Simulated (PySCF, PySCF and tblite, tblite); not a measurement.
# dimethyl-n-propylamine (C5H13N): a scan of pyramidal angle, part 3 of 4

PySCF and tblite. Atoms count from 0.

## 14. Couplings, coordinate held at -37.3: B3LYP/pcJ-1+6-31G*

Job settings and geometry (Å):

```
{"job": {"kind": "j", "xc": "B3LYP", "basis": {"default": "6-31G*", "H": "pcJ-1", "N": "pcJ-1"}, "nuclei": ["H", "N"], "every": 2, "pop": false}, "charge": 0, "multiplicity": 1}
C      1.996570     1.012061    -0.470253
C      1.284633    -0.236335     0.041239
C      0.197052    -0.754284    -0.921948
N     -1.218334    -0.492234    -0.630343
C     -1.400593     0.940630    -0.422234
C     -1.566912    -1.143875     0.628306
H      2.780259     1.309503     0.224600
H      2.456521     0.816394    -1.437269
H      1.306450     1.844305    -0.583471
H      0.861949    -0.031267     1.025833
H      2.027443    -1.024908     0.176568
H      0.386276    -0.339495    -1.917738
H      0.283356    -1.841577    -1.009981
H     -1.082428     1.476136    -1.315715
H     -2.462715     1.137190    -0.271171
H     -0.855672     1.330056     0.444450
H     -2.633119    -1.002491     0.808964
H     -1.021297    -0.752878     1.494553
H     -1.374489    -2.213259     0.546603
```

The log of the run:

```text
coarse grid: 14552 points
cycle   1  E = -253.0835101854  dE =  3.412e-01  |g| = 4.615e-01  |ddm| = 3.237e+00
cycle   2  E = -253.0662179078  dE =  1.729e-02  |g| = 5.313e-01  |ddm| = 1.013e+00
cycle   3  E = -253.1422358255  dE = -7.602e-02  |g| = 5.676e-02  |ddm| = 5.492e-01
cycle   4  E = -253.1427534540  dE = -5.176e-04  |g| = 2.552e-02  |ddm| = 5.707e-02
cycle   5  E = -253.1428694545  dE = -1.160e-04  |g| = 8.596e-03  |ddm| = 2.372e-02
cycle   6  E = -253.1428840004  dE = -1.455e-05  |g| = 1.382e-03  |ddm| = 8.308e-03
cycle   7  E = -253.1428844651  dE = -4.647e-07  |g| = 3.722e-04  |ddm| = 1.620e-03
final grid: 136872 points
cycle   8  E = -253.1113772775  dE = -6.673e-05  |g| = 8.277e-03  |ddm| = 2.931e-02
cycle   9  E = -253.1113700761  dE =  7.201e-06  |g| = 9.774e-03  |ddm| = 1.539e-02
cycle  10  E = -253.1113950686  dE = -2.499e-05  |g| = 5.088e-04  |ddm| = 8.577e-03
cycle  11  E = -253.1113951211  dE = -5.253e-08  |g| = 1.913e-04  |ddm| = 7.318e-04
cycle  12  E = -253.1113951285  dE = -7.458e-09  |g| = 7.856e-05  |ddm| = 2.275e-04
cycle  13  E = -253.1113951299  dE = -1.329e-09  |g| = 1.486e-05  |ddm| = 6.881e-05
cycle  14  E = -253.1113951299  dE = -3.854e-11  |g| = 4.634e-06  |ddm| = 1.382e-05
converged SCF energy = -253.1113951299

Indirect spin-spin couplings (Hz)
  i      j    bonds     total        FC       PSO       DSO        SD
  3 N    9 H    3     -2.474    -2.533     0.021    -0.043     0.081
  3 N   10 H    3     -1.528    -1.588    -0.060     0.136    -0.017
  3 N   11 H    2     -3.269    -3.234    -0.036    -0.021     0.023
  3 N   12 H    2     -2.473    -2.410    -0.068    -0.016     0.021
  3 N   13 H    2     -2.384    -2.293    -0.110     0.024    -0.004
  3 N   14 H    2     -3.072    -2.988    -0.113     0.027     0.002
  3 N   15 H    2     -0.373    -0.195    -0.258     0.068     0.012
  3 N   16 H    2     -3.377    -3.300    -0.108     0.029     0.002
  3 N   17 H    2     -0.387    -0.196    -0.274     0.075     0.007
  3 N   18 H    2     -2.380    -2.293    -0.113     0.031    -0.005
  6 H    7 H    2    -14.035   -13.497     2.139    -2.677         -
  6 H    8 H    2    -13.928   -13.406     2.082    -2.604         -
  6 H    9 H    3      3.372     3.467     0.214    -0.309         -
  6 H   10 H    3      3.815     3.932     0.276    -0.393         -
  6 H   11 H    4     -0.223     0.251     1.020    -1.494         -
  6 H   12 H    4      0.784     1.243     1.089    -1.548         -
  6 H   13 H    6     -0.190     0.045     0.497    -0.732         -
  6 H   16 H    6     -0.189     0.076     0.726    -0.992         -
  6 H   18 H    6     -0.243    -0.007     0.649    -0.885         -
  7 H    8 H    2    -13.299   -12.807     2.019    -2.511         -
  7 H    9 H    3     14.332    15.252     1.828    -2.748         -
  7 H   10 H    3      4.562     4.697     0.354    -0.488         -
  7 H   12 H    4     -0.423    -0.182     0.438    -0.679         -
  7 H   14 H    6     -0.338    -0.012     0.818    -1.144         -
  7 H   15 H    6     -0.245    -0.009     0.456    -0.692         -
  7 H   17 H    6     -0.192     0.067     0.652    -0.911         -
  7 H   18 H    6     -0.248    -0.018     0.662    -0.892         -
  8 H    9 H    3      4.558     4.676     0.199    -0.317         -
  8 H   10 H    3     15.788    16.719     1.873    -2.804         -
  8 H   11 H    4     -0.154    -0.313    -0.550     0.709         -
  8 H   12 H    4     -0.896    -0.357     1.118    -1.657         -
  8 H   13 H    6      0.616     0.008    -1.614     2.222         -
  8 H   15 H    6      0.609    -0.034    -1.713     2.357         -
  8 H   16 H    6     -0.191    -0.004     0.605    -0.792         -
  8 H   18 H    6     -0.253    -0.002     0.746    -0.997         -
  9 H   10 H    2    -15.663   -15.408     1.639    -1.893         -
  9 H   11 H    3      6.910     7.705     1.556    -2.351         -
  9 H   12 H    3      0.467     0.957     0.898    -1.388         -
  9 H   13 H    5     -0.258    -0.055     0.366    -0.569         -
  9 H   14 H    5     -0.331    -0.088     0.576    -0.819         -
  9 H   15 H    5      0.223    -0.531    -2.125     2.880         -
  9 H   16 H    5     -0.435    -0.214     0.531    -0.752         -
 10 H   11 H    3      0.664     1.137     0.913    -1.386         -
 10 H   12 H    3     10.806    10.546    -0.558     0.817         -
 10 H   13 H    5     -0.425    -0.017     0.990    -1.398         -
 10 H   14 H    5     -0.647    -0.210     1.178    -1.616         -
 10 H   15 H    5     -0.404    -0.071     0.732    -1.066         -
 10 H   16 H    5     -0.308     0.077     0.979    -1.365         -
 11 H   12 H    2    -15.986   -15.595     1.336    -1.727         -
 11 H   13 H    4      0.248    -0.216    -1.306     1.770         -
 11 H   14 H    4      0.189     0.586     1.153    -1.550         -
 11 H   16 H    4      1.457     1.843     1.574    -1.961         -
 11 H   17 H    4     -1.132    -0.610     1.345    -1.867         -
 11 H   18 H    4      0.459     0.872     1.156    -1.569         -
 12 H   13 H    4      0.225     0.680     1.263    -1.719         -
 12 H   14 H    4      1.838     2.235     1.614    -2.012         -
 12 H   15 H    4     -1.071    -0.573     1.296    -1.794         -
 12 H   16 H    4      0.512     0.931     1.171    -1.590         -
 12 H   18 H    4      0.263    -0.269    -1.455     1.987         -
 13 H   14 H    2    -14.910   -14.304     1.723    -2.329         -
 13 H   15 H    2    -10.517    -9.972     1.610    -2.156         -
 13 H   17 H    4     -0.693    -0.204     1.223    -1.712         -
 13 H   18 H    4      3.615     4.050     1.652    -2.087         -
 14 H   15 H    2    -11.619   -11.096     1.647    -2.170         -
 14 H   16 H    4      0.158    -0.208    -1.105     1.471         -
 14 H   17 H    4      0.339     0.526     0.390    -0.578         -
 15 H   16 H    4      0.337     0.512     0.365    -0.541         -
 15 H   17 H    4      0.609     0.101    -1.441     1.948         -
 15 H   18 H    4     -0.681    -0.196     1.219    -1.704         -
 16 H   17 H    2    -11.684   -11.146     1.696    -2.234         -
 16 H   18 H    2    -14.747   -14.111     1.777    -2.413         -
 17 H   18 H    2    -11.072   -10.502     1.682    -2.252         -
```

It took 43 s on 1 thread of Intel Xeon Platinum 8488C, shared host; peak memory 0.93 GiB.

Key values: HOMO -6.04 eV, LUMO 1.25 eV; dipole 1.03 D.

## 15. Couplings, coordinate held at -0.3: B3LYP/pcJ-1+6-31G*

Job settings and geometry (Å):

```
{"job": {"kind": "j", "xc": "B3LYP", "basis": {"default": "6-31G*", "H": "pcJ-1", "N": "pcJ-1"}, "nuclei": ["H", "N"], "every": 2, "pop": false}, "charge": 0, "multiplicity": 1}
C      1.900747     0.949441    -0.150625
C      1.567781    -0.535950    -0.188635
C      0.233143    -0.813047    -0.908033
N     -0.908146    -0.230679    -0.273652
C     -1.504531     0.985292    -0.731837
C     -1.501577    -0.847717     0.872673
H      2.866286     1.114657     0.322815
H      1.938429     1.356790    -1.158953
H      1.145089     1.491774     0.411260
H      1.507361    -0.921058     0.830911
H      2.359881    -1.079765    -0.708315
H      0.298479    -0.425573    -1.928706
H      0.096811    -1.901860    -0.974845
H     -1.029419     1.306927    -1.655842
H     -2.577188     0.842807    -0.925669
H     -1.406786     1.798620     0.003527
H     -2.583074    -0.971319     0.727660
H     -1.355271    -0.255178     1.788535
H     -1.061855    -1.830484     1.030553
```

The log of the run:

```text
coarse grid: 14552 points
cycle   1  E = -253.0823661219  dE =  3.954e-01  |g| = 4.750e-01  |ddm| = 3.314e+00
cycle   2  E = -253.0480235304  dE =  3.434e-02  |g| = 6.066e-01  |ddm| = 1.140e+00
cycle   3  E = -253.1447026689  dE = -9.668e-02  |g| = 6.366e-02  |ddm| = 6.816e-01
cycle   4  E = -253.1452925965  dE = -5.899e-04  |g| = 3.423e-02  |ddm| = 7.758e-02
cycle   5  E = -253.1455197861  dE = -2.272e-04  |g| = 5.178e-03  |ddm| = 2.945e-02
cycle   6  E = -253.1455252410  dE = -5.455e-06  |g| = 1.277e-03  |ddm| = 5.778e-03
final grid: 136872 points
cycle   7  E = -253.1126448404  dE = -5.262e-05  |g| = 7.515e-03  |ddm| = 2.526e-02
cycle   8  E = -253.1126370084  dE =  7.832e-06  |g| = 9.224e-03  |ddm| = 1.552e-02
cycle   9  E = -253.1126596777  dE = -2.267e-05  |g| = 6.515e-04  |ddm| = 9.092e-03
cycle  10  E = -253.1126597410  dE = -6.334e-08  |g| = 3.346e-04  |ddm| = 7.973e-04
cycle  11  E = -253.1126597617  dE = -2.075e-08  |g| = 5.001e-05  |ddm| = 2.668e-04
cycle  12  E = -253.1126597623  dE = -5.301e-10  |g| = 1.457e-05  |ddm| = 5.944e-05
converged SCF energy = -253.1126597623

Indirect spin-spin couplings (Hz)
  i      j    bonds     total        FC       PSO       DSO        SD
  3 N    6 H    4      0.190     0.144    -0.058     0.102     0.002
  3 N    9 H    3     -1.272    -1.226    -0.004    -0.048     0.006
  3 N   10 H    3     -5.564    -5.712     0.005     0.152    -0.009
  3 N   11 H    2      0.340     0.471    -0.114    -0.009    -0.008
  3 N   12 H    2     -0.378    -0.299    -0.091     0.003     0.009
  3 N   13 H    2      0.966     1.159    -0.196     0.021    -0.017
  3 N   14 H    2     -0.708    -0.576    -0.180     0.035     0.013
  3 N   15 H    2     -0.755    -0.638    -0.179     0.037     0.024
  3 N   16 H    2     -0.602    -0.450    -0.193     0.035     0.006
  3 N   17 H    2     -0.564    -0.435    -0.193     0.040     0.025
  3 N   18 H    2      0.910     1.126    -0.221     0.022    -0.016
  6 H    7 H    2    -13.813   -13.284     2.120    -2.649         -
  6 H    8 H    2    -13.907   -13.397     2.058    -2.568         -
  6 H    9 H    3      2.944     3.108     0.332    -0.495         -
  6 H   10 H    3      4.373     4.520     0.322    -0.469         -
  6 H   11 H    4     -0.676    -0.230     0.983    -1.429         -
  6 H   12 H    4      1.411     1.873     1.200    -1.662         -
  6 H   16 H    6     -0.326    -0.025     0.848    -1.149         -
  6 H   17 H    6     -0.167    -0.032     0.275    -0.409         -
  6 H   18 H    6     -0.209     0.002     0.547    -0.758         -
  7 H    8 H    2    -13.209   -12.733     1.924    -2.399         -
  7 H    9 H    3     14.029    14.967     1.858    -2.796         -
  7 H   10 H    3      3.214     3.382     0.390    -0.558         -
  7 H   11 H    4      0.155    -0.281    -1.125     1.561         -
  7 H   12 H    4     -0.553    -0.102     0.981    -1.433         -
  7 H   13 H    6      0.456     0.077    -1.025     1.404         -
  7 H   16 H    6     -0.240     0.022     0.854    -1.116         -
  7 H   17 H    6     -0.227    -0.007     0.555    -0.775         -
  7 H   18 H    6     -0.248     0.024     0.792    -1.065         -
  8 H    9 H    3      4.464     4.541     0.146    -0.224         -
  8 H   10 H    3     14.664    15.608     1.852    -2.796         -
  8 H   11 H    4     -0.414    -0.228     0.334    -0.520         -
  8 H   12 H    4     -0.993    -0.488     1.153    -1.658         -
  8 H   13 H    6      0.365     0.140    -0.620     0.846         -
  8 H   15 H    6      0.562    -0.021    -1.620     2.203         -
  8 H   16 H    6     -0.154     0.014     0.606    -0.775         -
  8 H   17 H    6      0.287     0.018    -0.800     1.069         -
  9 H   10 H    2    -13.383   -13.041     1.822    -2.164         -
  9 H   11 H    3     11.876    12.792     1.762    -2.679         -
  9 H   12 H    3      3.500     3.563     0.156    -0.218         -
  9 H   13 H    5     -0.352    -0.036     0.850    -1.165         -
  9 H   14 H    5     -0.248     0.048     1.025    -1.321         -
  9 H   16 H    5     -0.372    -0.090     0.765    -1.046         -
  9 H   17 H    5      0.263     0.046    -0.703     0.920         -
  9 H   18 H    5      0.395    -0.047    -1.197     1.640         -
 10 H   11 H    3      2.194     2.236     0.182    -0.224         -
 10 H   12 H    3      2.422     2.392     0.017     0.013         -
 10 H   13 H    5     -0.150     0.087     0.557    -0.795         -
 10 H   14 H    5      0.493     0.852     1.042    -1.401         -
 10 H   15 H    5     -0.361     0.004     0.893    -1.258         -
 10 H   16 H    5     -0.412    -0.048     1.035    -1.398         -
 10 H   17 H    5     -0.464    -0.138     0.822    -1.148         -
 10 H   18 H    5     -0.193    -0.033     0.368    -0.528         -
 11 H   12 H    2    -15.248   -14.822     1.378    -1.805         -
 11 H   13 H    4      0.237    -0.460    -1.834     2.532         -
 11 H   14 H    4      0.535     0.766     0.597    -0.829         -
 11 H   15 H    4     -0.530    -0.201     0.863    -1.192         -
 11 H   16 H    4     -0.501    -0.167     1.232    -1.565         -
 11 H   17 H    4      0.815     1.257     1.516    -1.958         -
 12 H   14 H    4     -0.928    -0.649     0.991    -1.270         -
 12 H   15 H    4      1.393     1.847     1.568    -2.022         -
 12 H   16 H    4      1.214     1.416     0.529    -0.731         -
 12 H   17 H    4     -0.352     0.037     1.077    -1.466         -
 12 H   18 H    4      0.198    -0.334    -1.455     1.987         -
 13 H   14 H    2    -14.521   -13.890     1.721    -2.352         -
 13 H   15 H    2    -13.755   -13.168     1.679    -2.266         -
 13 H   17 H    4     -0.734    -0.267     1.316    -1.784         -
 13 H   18 H    4      2.545     2.957     1.578    -1.990         -
 14 H   15 H    2     -9.198    -8.667     1.733    -2.264         -
 14 H   16 H    4      0.727     0.370    -1.073     1.430         -
 14 H   17 H    4      1.591     1.832     0.590    -0.830         -
 15 H   16 H    4      1.687     1.881     0.460    -0.653         -
 15 H   17 H    4      0.824     0.633    -0.656     0.847         -
 15 H   18 H    4     -0.749    -0.276     1.340    -1.812         -
 16 H   17 H    2     -9.829    -9.288     1.755    -2.296         -
 16 H   18 H    2    -14.761   -14.123     1.733    -2.372         -
 17 H   18 H    2    -13.399   -12.799     1.715    -2.315         -
```

It took 41 s on 1 thread of Intel Xeon Platinum 8488C, shared host; peak memory 0.93 GiB.

Key values: HOMO -5.00 eV, LUMO 1.18 eV; dipole 0.13 D.

## 16. Couplings, coordinate held at 38.4: B3LYP/pcJ-1+6-31G*

Job settings and geometry (Å):

```
{"job": {"kind": "j", "xc": "B3LYP", "basis": {"default": "6-31G*", "H": "pcJ-1", "N": "pcJ-1"}, "nuclei": ["H", "N"], "every": 2, "pop": false}, "charge": 0, "multiplicity": 1}
C      2.224858     0.630971     0.042156
C      1.513842    -0.673134    -0.294637
C      0.143542    -0.415178    -0.922468
N     -0.730531     0.386536    -0.060813
C     -1.869453     0.799393    -0.871391
C     -1.261153    -0.478721     0.985086
H      3.183686     0.434004     0.516241
H      2.398502     1.214175    -0.859267
H      1.608620     1.218422     0.716497
H      1.408850    -1.274264     0.609747
H      2.111252    -1.250632    -1.003932
H      0.300502     0.148253    -1.846880
H     -0.333352    -1.374715    -1.187094
H     -1.529177     1.459458    -1.668893
H     -2.398110    -0.054597    -1.320130
H     -2.570666     1.353146    -0.247397
H     -1.811152    -1.338850     0.575024
H     -1.936705     0.098079     1.616621
H     -0.450152    -0.847489     1.609089
```

The log of the run:

```text
coarse grid: 14552 points
cycle   1  E = -253.0902305396  dE =  3.508e-01  |g| = 4.687e-01  |ddm| = 3.238e+00
cycle   2  E = -253.0641994933  dE =  2.603e-02  |g| = 5.678e-01  |ddm| = 1.055e+00
cycle   3  E = -253.1507367425  dE = -8.654e-02  |g| = 6.858e-02  |ddm| = 6.107e-01
cycle   4  E = -253.1514164247  dE = -6.797e-04  |g| = 3.652e-02  |ddm| = 7.362e-02
cycle   5  E = -253.1516756444  dE = -2.592e-04  |g| = 5.341e-03  |ddm| = 2.920e-02
cycle   6  E = -253.1516809163  dE = -5.272e-06  |g| = 1.446e-03  |ddm| = 5.269e-03
final grid: 136872 points
cycle   7  E = -253.1191818354  dE = -5.459e-05  |g| = 8.376e-03  |ddm| = 2.553e-02
cycle   8  E = -253.1191729320  dE =  8.903e-06  |g| = 1.013e-02  |ddm| = 1.601e-02
cycle   9  E = -253.1192000586  dE = -2.713e-05  |g| = 4.359e-04  |ddm| = 9.249e-03
cycle  10  E = -253.1192000873  dE = -2.866e-08  |g| = 2.740e-04  |ddm| = 6.088e-04
cycle  11  E = -253.1192001034  dE = -1.609e-08  |g| = 5.327e-05  |ddm| = 2.260e-04
cycle  12  E = -253.1192001038  dE = -4.610e-10  |g| = 1.964e-05  |ddm| = 5.146e-05
converged SCF energy = -253.1192001038

Indirect spin-spin couplings (Hz)
  i      j    bonds     total        FC       PSO       DSO        SD
  3 N    6 H    4     -0.229    -0.275    -0.050     0.088     0.008
  3 N    7 H    4      0.174     0.163     0.018    -0.014     0.007
  3 N    9 H    3     -0.709    -0.656    -0.044    -0.030     0.020
  3 N   10 H    3     -4.948    -5.032    -0.056     0.155    -0.015
  3 N   11 H    2     -1.760    -1.685    -0.071    -0.009     0.005
  3 N   12 H    2      0.214     0.338    -0.177     0.042     0.010
  3 N   13 H    2     -2.423    -2.349    -0.096     0.029    -0.007
  3 N   14 H    2     -0.149     0.025    -0.261     0.074     0.013
  3 N   15 H    2     -2.462    -2.374    -0.115     0.031    -0.004
  3 N   16 H    2      0.046     0.227    -0.255     0.069     0.005
  3 N   17 H    2     -2.317    -2.235    -0.108     0.027    -0.001
  3 N   18 H    2     -2.233    -2.150    -0.095     0.019    -0.008
  6 H    7 H    2    -13.560   -13.019     2.152    -2.693         -
  6 H    8 H    2    -13.333   -12.772     2.104    -2.664         -
  6 H    9 H    3      3.757     3.861     0.232    -0.336         -
  6 H   10 H    3      3.303     3.499     0.412    -0.608         -
  6 H   11 H    4     -0.694    -0.231     1.008    -1.471         -
  6 H   12 H    4      1.004     1.475     1.198    -1.669         -
  6 H   13 H    6     -0.237    -0.000     0.646    -0.883         -
  6 H   16 H    6     -0.229     0.057     0.781    -1.067         -
  6 H   17 H    6     -0.246    -0.001     0.646    -0.891         -
  7 H    8 H    2    -13.956   -13.448     1.951    -2.460         -
  7 H    9 H    3     14.006    14.946     1.866    -2.806         -
  7 H   10 H    3      4.387     4.522     0.316    -0.451         -
  7 H   12 H    4     -0.625    -0.174     0.996    -1.447         -
  7 H   14 H    6     -0.200    -0.013     0.615    -0.802         -
  7 H   15 H    6     -0.155     0.003     0.537    -0.694         -
  7 H   16 H    6     -0.261     0.029     0.899    -1.190         -
  7 H   17 H    6     -0.198     0.048     0.767    -1.012         -
  7 H   18 H    6     -0.279    -0.020     0.636    -0.896         -
  8 H    9 H    3      3.589     3.735     0.247    -0.393         -
  8 H   10 H    3     14.701    15.648     1.881    -2.828         -
  8 H   11 H    4     -0.451    -0.288     0.259    -0.423         -
  8 H   12 H    4     -1.050    -0.558     1.151    -1.643         -
  8 H   16 H    6     -0.224    -0.016     0.742    -0.950         -
  8 H   18 H    6      0.328     0.024    -0.883     1.187         -
  9 H   10 H    2    -14.148   -13.821     1.771    -2.098         -
  9 H   11 H    3     12.961    13.891     1.747    -2.678         -
  9 H   12 H    3      3.613     3.681     0.088    -0.155         -
  9 H   13 H    5     -0.272     0.038     0.998    -1.307         -
  9 H   14 H    5     -0.205     0.014     0.709    -0.928         -
  9 H   15 H    5     -0.356    -0.113     0.937    -1.180         -
  9 H   17 H    5     -0.346    -0.117     0.562    -0.792         -
  9 H   18 H    5      0.316    -0.561    -2.379     3.256         -
 10 H   11 H    3      3.560     3.578     0.065    -0.084         -
 10 H   12 H    3      2.486     2.508     0.040    -0.062         -
 10 H   13 H    5     -0.240    -0.023     0.626    -0.843         -
 10 H   14 H    5     -0.283    -0.066     0.659    -0.876         -
 10 H   16 H    5     -0.289    -0.043     0.617    -0.863         -
 10 H   17 H    5     -0.515    -0.091     1.128    -1.552         -
 10 H   18 H    5     -0.393    -0.141     0.561    -0.813         -
 11 H   12 H    2    -12.097   -11.735     1.342    -1.704         -
 11 H   13 H    4      0.224    -0.335    -1.553     2.112         -
 11 H   14 H    4      0.349     0.356    -0.054     0.047         -
 11 H   15 H    4      0.584     1.058     1.210    -1.684         -
 11 H   16 H    4     -0.598    -0.194     1.081    -1.485         -
 11 H   17 H    4      2.110     2.533     1.614    -2.036         -
 11 H   18 H    4     -0.578    -0.044     1.384    -1.918         -
 12 H   13 H    4     -0.231     0.022     0.624    -0.877         -
 12 H   14 H    4      0.359    -0.060    -1.137     1.557         -
 12 H   15 H    4     -1.029    -0.564     1.234    -1.699         -
 12 H   16 H    4      0.502    -0.079    -1.481     2.062         -
 12 H   17 H    4     -0.605    -0.132     1.235    -1.708         -
 12 H   18 H    4      0.301     0.374     0.075    -0.149         -
 13 H   14 H    2    -11.036   -10.439     1.747    -2.344         -
 13 H   15 H    2    -14.497   -13.860     1.795    -2.432         -
 13 H   16 H    4     -0.813    -0.303     1.289    -1.798         -
 13 H   17 H    4      0.257     0.743     1.251    -1.736         -
 13 H   18 H    4      3.452     3.891     1.648    -2.087         -
 14 H   15 H    2    -11.327   -10.731     1.747    -2.343         -
 14 H   16 H    4      0.424    -0.026    -1.243     1.692         -
 14 H   18 H    4     -0.864    -0.371     1.249    -1.742         -
 15 H   16 H    4      0.188     0.368     0.366    -0.547         -
 15 H   17 H    4      0.207    -0.213    -1.240     1.660         -
 15 H   18 H    4      0.250     0.733     1.248    -1.731         -
 16 H   17 H    2    -11.457   -10.872     1.721    -2.305         -
 16 H   18 H    2    -11.156   -10.594     1.654    -2.216         -
 17 H   18 H    2    -14.716   -14.126     1.725    -2.315         -
```

Wall time 42 s (1 thread of Intel Xeon Platinum 8488C, shared host); peak memory 0.93 GiB.

In short: HOMO -6.22 eV, LUMO 1.31 eV; dipole 0.81 D.

[end of part 3 of 4]
